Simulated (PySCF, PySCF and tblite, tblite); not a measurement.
# C5H8: conformers and averaged spectra

Which conformers does C5H8 (`C=CC1CC1`) populate, and what do their averaged NMR parameters look like?

Computed with tblite 0.8.0 (tight binding) and PySCF 2.14.0 (DFT, with response routines of our own); each step states its level. Atoms count from 0 throughout.

### 1 The starting structure

13 atoms, charge 0, multiplicity 1; geometry from: MMFF94s geometry.

Bonds of the start (Å): C0–C1 1.34, C0–H5 1.07, C0–H6 1.09, C1–C2 1.45, C1–H7 1.09, C2–C3 1.53, C2–C4 1.51, C2–H8 1.08, C3–C4 1.52, C3–H10 1.08, C3–H9 1.07, C4–H11 1.08, C4–H12 1.08.

### 2 GFN2-xTB relaxation, conformer 1

The job: settings as JSON, then the geometry in Å.

```
{"job": {"xc": "GFN2-xTB", "basis": "xTB", "kind": "relax"}, "charge": 0, "multiplicity": 1}
C      2.088200    -0.082500    -0.472000
C      0.988800    -0.597600     0.103200
C     -0.157000     0.151300     0.590900
C     -1.080400     0.810100    -0.428500
C     -1.544700    -0.405400     0.350300
H      2.896300    -0.713800    -0.790800
H      2.166500     0.991300    -0.648000
H      0.973100    -1.675100     0.271200
H     -0.003300     0.675900     1.526700
H     -0.870500     0.681100    -1.471800
H     -1.514100     1.761800    -0.166300
H     -2.295100    -0.262800     1.116100
H     -1.652200    -1.333800    -0.192100
```

On the command line:

```sh
$ OMP_NUM_THREADS=1 python ens_run.py task.json out
```

The driver reads the study from task.json and runs its stages one after another.

Log:

```text
step      E/eV     max force
  0    -400.46538    2.081
  1    -400.50133    1.378
  2    -400.51991    0.307
  3    -400.52289    0.145
  4    -400.52514    0.150
  5    -400.52678    0.104
  6    -400.52731    0.076
  7    -400.52796    0.066
  8    -400.52830    0.069
  9    -400.52863    0.062
 10    -400.52888    0.048
 11    -400.52912    0.047
 12    -400.52934    0.050
 13    -400.52954    0.032
 14    -400.52954    0.032
 15    -400.52962    0.025
 16    -400.52972    0.030
 17    -400.52975    0.023
 18    -400.52979    0.026
 19    -400.52985    0.017
 20    -400.52988    0.019
 21    -400.52994    0.019
 22    -400.52999    0.022
 23    -400.53004    0.021
 24    -400.53010    0.030
 25    -400.53018    0.034
 26    -400.53026    0.026
 27    -400.53032    0.019
 28    -400.53035    0.013
 29    -400.53037    0.012
 30    -400.53038    0.010
 31    -400.53040    0.011
 32    -400.53041    0.009
 33    -400.53043    0.009
 34    -400.53044    0.009
 35    -400.53045    0.010
 36    -400.53046    0.008
 37    -400.53047    0.008
 38    -400.53048    0.008
 39    -400.53049    0.009
 40    -400.53050    0.010
 41    -400.53052    0.014
 42    -400.53055    0.018
 43    -400.53058    0.017
 44    -400.53061    0.018
 45    -400.53065    0.022
 46    -400.53071    0.032
 47    -400.53082    0.044
 48    -400.53102    0.059
 49    -400.53139    0.096
 50    -400.53211    0.147
 51    -400.53383    0.195
 52    -400.53709    0.198
 53    -400.52887    0.759
 54    -400.54424    0.301
 55    -400.55097    0.211
 56    -400.55543    0.476
 57    -400.56262    0.253
 58    -400.57256    0.192
 59    -400.58763    0.387
 60    -400.60100    0.313
 61    -400.60703    0.671
 62    -400.61989    0.269
 63    -400.63011    0.235
 64    -400.63475    0.628
 65    -400.64650    0.283
 66    -400.64993    0.206
 67    -400.65149    0.308
 68    -400.65444    0.221
 69    -400.65651    0.086
 70    -400.65866    0.100
 71    -400.65993    0.135
 72    -400.66094    0.131
 73    -400.66178    0.102
 74    -400.66235    0.085
 75    -400.66277    0.085
 76    -400.66309    0.057
 77    -400.66327    0.039
 78    -400.66337    0.020
 79    -400.66342    0.019
 80    -400.66344    0.024
 81    -400.66348    0.016
 82    -400.66351    0.015
 83    -400.66353    0.013
 84    -400.66355    0.010
 85    -400.66356    0.011
 86    -400.66359    0.014
 87    -400.66361    0.013
 88    -400.66363    0.011
 89    -400.66365    0.009
 90    -400.66367    0.012
 91    -400.66368    0.011
 92    -400.66369    0.006
 93    -400.66370    0.005
 94    -400.66370    0.004
```

Gain 0.198 eV; displacement 0.71 Å root mean square.

**GFN2-xTB relaxation, conformer 2**

The job: settings as JSON, then the geometry in Å.

```
{"job": {"xc": "GFN2-xTB", "basis": "xTB", "kind": "relax"}, "charge": 0, "multiplicity": 1}
C      1.934800     0.038900    -0.208100
C      0.947100     0.644600    -0.916400
C     -0.491000     0.430900    -0.820400
C     -1.066400    -0.926000    -0.557800
C     -1.159100     0.139100     0.505700
H      2.962100     0.296500    -0.380000
H      1.713200    -0.706700     0.541000
H      1.272400     1.387300    -1.636100
H     -1.058900     1.055300    -1.512200
H     -0.395600    -1.764100    -0.367300
H     -1.978100    -1.217800    -1.069500
H     -2.133400     0.580300     0.688500
H     -0.551500     0.042100     1.397200
```

Log:

```text
step      E/eV     max force
  0    -400.53939    2.270
  1    -400.56773    1.797
  2    -400.59428    0.217
  3    -400.59729    0.139
  4    -400.59962    0.075
  5    -400.60029    0.077
  6    -400.60131    0.062
  7    -400.60172    0.074
  8    -400.60227    0.070
  9    -400.60277    0.081
 10    -400.60334    0.084
 11    -400.60384    0.066
 12    -400.60429    0.074
 13    -400.60475    0.072
 14    -400.60532    0.077
 15    -400.60592    0.073
 16    -400.60639    0.056
 17    -400.60665    0.040
 18    -400.60665    0.040
 19    -400.60674    0.028
 20    -400.60691    0.024
 21    -400.60694    0.026
 22    -400.60700    0.019
 23    -400.60705    0.016
 24    -400.60707    0.014
 25    -400.60710    0.012
 26    -400.60712    0.011
 27    -400.60714    0.009
 28    -400.60715    0.008
 29    -400.60716    0.007
 30    -400.60716    0.007
 31    -400.60717    0.005
 32    -400.60717    0.005
 33    -400.60717    0.006
 34    -400.60718    0.007
 35    -400.60718    0.005
 36    -400.60718    0.005
 37    -400.60719    0.005
 38    -400.60719    0.005
 39    -400.60719    0.005
 40    -400.60720    0.004
```

Relaxing gained 0.068 eV and moved the atoms by 0.04 Å on average (rms).

### 3 DFT optimisation, start 1: PBE0-D3(BJ)/def2-SVP

The job: settings as JSON, then the geometry in Å.

```
{"job": {"kind": "geom", "xc": "PBE0", "basis": "def2-SVP", "d3": "d3bj", "grid": 1, "maxiter": 40}, "charge": 0, "multiplicity": 1}
C      2.247038    -0.210770    -0.088576
C      0.965292    -0.412196    -0.345410
C     -0.133037     0.333027     0.283631
C     -1.373211     0.639247    -0.516659
C     -1.432179    -0.372191     0.578640
H      3.022308    -0.779562    -0.571858
H      2.571619     0.534390     0.619021
H      0.664601    -1.167245    -1.060848
H      0.188179     1.084021     0.995230
H     -1.412670     0.289576    -1.537269
H     -1.850073     1.595506    -0.365638
H     -1.950719    -0.119068     1.490583
H     -1.511535    -1.414250     0.308088
```

Log:

```text
step      E/eV     max force
  0     -5304.02888   0.6316
  1     -5304.06855   0.1368
  2     -5304.06897   0.0099
```

Run time: 8.8 s. Hardware: 1 thread of Arm Neoverse V2, shared host; peak memory 0.43 GiB.

Gain 0.040 eV; displacement 0.02 Å root mean square.

### 4 DFT optimisation, start 2: PBE0-D3(BJ)/def2-SVP

The job: settings as JSON, then the geometry in Å.

```
{"job": {"kind": "geom", "xc": "PBE0", "basis": "def2-SVP", "d3": "d3bj", "grid": 1, "maxiter": 40}, "charge": 0, "multiplicity": 1}
C      1.884019     0.036640    -0.206192
C      0.959625     0.657128    -0.921729
C     -0.496278     0.439947    -0.827626
C     -1.053717    -0.931618    -0.540125
C     -1.145242     0.132941     0.498775
H      2.931163     0.250149    -0.332635
H      1.641173    -0.708313     0.533160
H      1.261338     1.397404    -1.651731
H     -1.073252     1.054147    -1.508018
H     -0.347782    -1.734261    -0.392590
H     -1.954129    -1.231561    -1.054918
H     -2.109179     0.573167     0.705603
H     -0.502127     0.064718     1.362599
```

Log:

```text
step      E/eV     max force
  0     -5303.94507   0.6636
  1     -5303.98634   0.1124
  2     -5303.98670   0.0049
```

Run time: 8.7 s. Hardware: 1 thread of Arm Neoverse V2, shared host; peak memory 0.43 GiB.

Gain 0.042 eV; displacement 0.02 Å root mean square.

### 5 Shieldings, conformer 1: wB97X-D/pcSseg-1 in chloroform

The job: settings as JSON, then the geometry in Å.

```
{"job": {"xc": "wB97X-D", "basis": "pcSseg-1", "solvent": "chloroform", "kind": "nmr", "pop": true}, "charge": 0, "multiplicity": 1}
C      2.265740    -0.213256    -0.088472
C      0.968621    -0.405232    -0.340401
C     -0.141277     0.335812     0.283981
C     -1.384319     0.639118    -0.517039
C     -1.441753    -0.372020     0.578124
H      3.036620    -0.802888    -0.590315
H      2.601700     0.541145     0.630030
H      0.674412    -1.173218    -1.068405
H      0.166823     1.099309     1.005461
H     -1.414897     0.285092    -1.551517
H     -1.863055     1.609455    -0.362086
H     -1.961008    -0.114044     1.504734
H     -1.511993    -1.428788     0.304840
```

Log:

```text
coarse grid: 10392 points
cycle   1  E = -195.1517805810  dE =  7.569e-01  |g| = 2.259e-01  |ddm| = 3.047e+00
cycle   2  E = -195.1649810652  dE = -1.320e-02  |g| = 1.192e-01  |ddm| = 3.173e-01
cycle   3  E = -195.1685015415  dE = -3.520e-03  |g| = 2.656e-02  |ddm| = 9.902e-02
cycle   4  E = -195.1686990525  dE = -1.975e-04  |g| = 9.570e-03  |ddm| = 3.433e-02
cycle   5  E = -195.1687213435  dE = -2.229e-05  |g| = 2.229e-03  |ddm| = 8.232e-03
cycle   6  E = -195.1687230196  dE = -1.676e-06  |g| = 4.767e-04  |ddm| = 3.058e-03
final grid: 99016 points
cycle   7  E = -195.2022995456  dE = -1.929e-04  |g| = 3.874e-03  |ddm| = 4.120e-02
cycle   8  E = -195.2023028538  dE = -3.308e-06  |g| = 2.489e-03  |ddm| = 9.290e-03
cycle   9  E = -195.2023041867  dE = -1.333e-06  |g| = 7.181e-04  |ddm| = 2.309e-03
cycle  10  E = -195.2023043293  dE = -1.426e-07  |g| = 2.321e-04  |ddm| = 1.126e-03
cycle  11  E = -195.2023043423  dE = -1.308e-08  |g| = 4.544e-05  |ddm| = 2.191e-04
cycle  12  E = -195.2023043430  dE = -6.690e-10  |g| = 1.235e-05  |ddm| = 8.651e-05
converged SCF energy = -195.2023043430

GIAO shielding tensors (ppm)
atom      isotropic    diamagn.    paramagn.     s11        s22        s33       span
  0 C       65.468     254.347    -188.879    -52.276     89.662    159.019    211.295
  1 C       30.349     254.642    -224.292    -95.389     46.895    139.541    234.930
  2 C      167.709     249.325     -81.615    130.823    151.325    220.980     90.157
  3 C      176.335     253.060     -76.725    147.003    174.607    207.396     60.392
  4 C      176.343     252.974     -76.630    147.004    174.626    207.400     60.395
  5 H       26.114      28.864      -2.749     22.845     25.111     30.387      7.543
  6 H       25.858      30.827      -4.969     22.212     25.150     30.212      8.000
  7 H       26.044      31.650      -5.606     23.692     24.142     30.299      6.608
  8 H       30.120      32.364      -2.244     23.816     28.412     38.133     14.317
  9 H       30.973      31.048      -0.074     25.498     27.897     39.525     14.028
 10 H       30.569      30.345       0.224     25.031     26.524     40.153     15.121
 11 H       30.571      30.355       0.216     25.036     26.525     40.153     15.116
 12 H       30.977      31.051      -0.074     25.503     27.900     39.527     14.024
```

Wall time 12 s (1 thread of Arm Neoverse V2, shared host); peak memory 0.71 GiB.

Key values: HOMO -8.72 eV, LUMO 2.22 eV; dipole 0.67 D.

The fields below are evaluated on a grid from the run's orbitals.

Frontier orbitals at wB97X-D/pcSseg-1, with the share of their density that lies nearest to each atom:

```tsv
orbital	energy (eV)	lies on
HOMO	-8.72	C0 33 %; C1 21 %; C2 12 %
LUMO	2.22	C0, C1 about 30 % each; H5, H6, H7 about 8 % each
```

ELF in a plane through or near 7 of the atoms.

Ten even steps from ' ' (0.00) to '@' (1.00):
```
                                                        
                                                        
                                                        
                          ====..                        
            --**%%--    **@@@@%%..                      
          --@@@@@@@@    %%@@@@@@::                      
          ++@@@@@@@@::  %%@@@@@@::                      
          ::%%@@@@@@::  ==@@@@**..                      
          ..++##**++==::++--++--------..                
        ++##%%##**::%%==%%##::++**####==..              
      ::@@@@@@@@..==%%::++%%==++**@@%%++::..            
      ++@@@@@@@@****++::--++::..==####++::..            
      ::@@@@@@@@--..**@@@@++    ..::--::..              
        ++@@%%++  ..%%@@@@%%                            
          ....    ..@@@@@@@@..                          
                    ##@@@@**                            
                    ..----                              
                                                        
                                                        
                                                        
```
The map spans 11.5 Å across and 8.2 Å up, centred on the molecule. Atoms in the plane (x, y in Å): C0 (-2.3, 0.1), C1 (-1.0, -0.4), C2 (0.2, 0.4), H5 (-3.1, -0.5), H6 (-2.5, 1.2), H7 (-0.9, -1.5), H8 (0.1, 1.5).

On the surface of density 0.002 e/bohr³ the electrostatic potential runs from -0.90 V near C0 to 0.77 V near H7.

### 6 Single-point energy, conformer 1: PBE0/def2-TZVP in chloroform

The job, as its differences from that of step 5:

```diff
@@ -1,2 +1,2 @@
-{"job": {"xc": "wB97X-D", "basis": "pcSseg-1", "solvent": "chloroform", "kind": "nmr", "pop": true}, "charge": 0, "multiplicity": 1}
+{"job": {"xc": "PBE0", "basis": "def2-TZVP", "solvent": "chloroform", "kind": "sp"}, "charge": 0, "multiplicity": 1}
 C      2.265740    -0.213256    -0.088472
```

Log:

```text
coarse grid: 10392 points
cycle   1  E = -195.0989031398  dE =  5.406e-01  |g| = 3.548e-01  |ddm| = 2.532e+00
cycle   2  E = -195.0989505520  dE = -4.741e-05  |g| = 3.650e-01  |ddm| = 5.817e-01
cycle   3  E = -195.1340271535  dE = -3.508e-02  |g| = 2.462e-02  |ddm| = 3.131e-01
cycle   4  E = -195.1340737819  dE = -4.663e-05  |g| = 1.952e-02  |ddm| = 3.444e-02
cycle   5  E = -195.1341629320  dE = -8.915e-05  |g| = 4.682e-03  |ddm| = 1.441e-02
cycle   6  E = -195.1341679421  dE = -5.010e-06  |g| = 1.543e-03  |ddm| = 3.547e-03
final grid: 99016 points
cycle   7  E = -195.1219320229  dE = -5.742e-05  |g| = 7.483e-03  |ddm| = 8.693e-02
cycle   8  E = -195.1219292823  dE =  2.741e-06  |g| = 8.187e-03  |ddm| = 1.245e-02
cycle   9  E = -195.1219460218  dE = -1.674e-05  |g| = 4.839e-04  |ddm| = 6.074e-03
cycle  10  E = -195.1219460643  dE = -4.247e-08  |g| = 2.316e-04  |ddm| = 5.170e-04
cycle  11  E = -195.1219460775  dE = -1.325e-08  |g| = 3.453e-05  |ddm| = 1.897e-04
cycle  12  E = -195.1219460777  dE = -1.847e-10  |g| = 2.071e-05  |ddm| = 4.413e-05
converged SCF energy = -195.1219460777
```

It took 6.3 s on 1 thread of Arm Neoverse V2, shared host; peak memory 0.85 GiB.

In short: HOMO -6.87 eV, LUMO 0.35 eV; dipole 0.77 D.

### 7 Shieldings, conformer 2: wB97X-D/pcSseg-1 in chloroform

The job: settings as JSON, then the geometry in Å.

```
{"job": {"xc": "wB97X-D", "basis": "pcSseg-1", "solvent": "chloroform", "kind": "nmr", "pop": false}, "charge": 0, "multiplicity": 1}
C      1.907241     0.033496    -0.205374
C      0.961680     0.654272    -0.916548
C     -0.502992     0.435964    -0.825516
C     -1.069101    -0.934030    -0.537042
C     -1.162186     0.131978     0.498949
H      2.964698     0.267834    -0.347476
H      1.670710    -0.729495     0.544059
H      1.275472     1.406901    -1.648533
H     -1.089433     1.052397    -1.512204
H     -0.343872    -1.739598    -0.390417
H     -1.978322    -1.233702    -1.065237
H     -2.137073     0.583684     0.701582
H     -0.501210     0.070788     1.368330
```

Log:

```text
coarse grid: 10392 points
cycle   1  E = -195.1482139092  dE =  7.555e-01  |g| = 2.245e-01  |ddm| = 3.049e+00
cycle   2  E = -195.1607722196  dE = -1.256e-02  |g| = 1.259e-01  |ddm| = 3.119e-01
cycle   3  E = -195.1646356255  dE = -3.863e-03  |g| = 2.865e-02  |ddm| = 1.072e-01
cycle   4  E = -195.1648566182  dE = -2.210e-04  |g| = 9.964e-03  |ddm| = 3.624e-02
cycle   5  E = -195.1648811416  dE = -2.452e-05  |g| = 2.452e-03  |ddm| = 8.685e-03
cycle   6  E = -195.1648830270  dE = -1.885e-06  |g| = 5.238e-04  |ddm| = 3.145e-03
final grid: 99016 points
cycle   7  E = -195.1989512491  dE = -1.889e-04  |g| = 4.438e-03  |ddm| = 4.160e-02
cycle   8  E = -195.1989549698  dE = -3.721e-06  |g| = 3.191e-03  |ddm| = 9.620e-03
cycle   9  E = -195.1989572810  dE = -2.311e-06  |g| = 4.742e-04  |ddm| = 2.435e-03
cycle  10  E = -195.1989573547  dE = -7.378e-08  |g| = 2.132e-04  |ddm| = 1.097e-03
cycle  11  E = -195.1989573658  dE = -1.103e-08  |g| = 4.016e-05  |ddm| = 1.963e-04
cycle  12  E = -195.1989573663  dE = -5.766e-10  |g| = 1.635e-05  |ddm| = 8.647e-05
converged SCF energy = -195.1989573663

GIAO shielding tensors (ppm)
atom      isotropic    diamagn.    paramagn.     s11        s22        s33       span
  0 C       69.899     256.958    -187.059    -49.892     86.178    173.412    223.305
  1 C       31.000     253.205    -222.204    -96.037     32.262    156.777    252.815
  2 C      173.824     252.644     -78.820    136.607    163.428    221.436     84.830
  3 C      169.384     252.751     -83.367    137.723    168.634    201.797     64.075
  4 C      169.051     251.249     -82.198    136.841    168.614    201.697     64.855
  5 H       26.213      28.711      -2.498     23.738     25.043     29.858      6.120
  6 H       26.501      32.576      -6.075     22.745     24.875     31.883      9.138
  7 H       24.615      29.942      -5.327     23.003     23.822     27.021      4.019
  8 H       30.333      31.356      -1.023     23.403     27.865     39.731     16.328
  9 H       30.820      31.599      -0.779     25.543     28.681     38.237     12.694
 10 H       30.394      30.037       0.357     24.791     26.239     40.152     15.361
 11 H       30.386      30.116       0.271     24.794     26.230     40.135     15.340
 12 H       30.839      31.682      -0.843     25.564     28.712     38.240     12.677
```

Wall time 8.3 s (1 thread of Arm Neoverse V2, shared host); peak memory 0.76 GiB.

Key values: HOMO -8.73 eV, LUMO 2.03 eV; dipole 0.63 D.

[end of part 1 of 3]
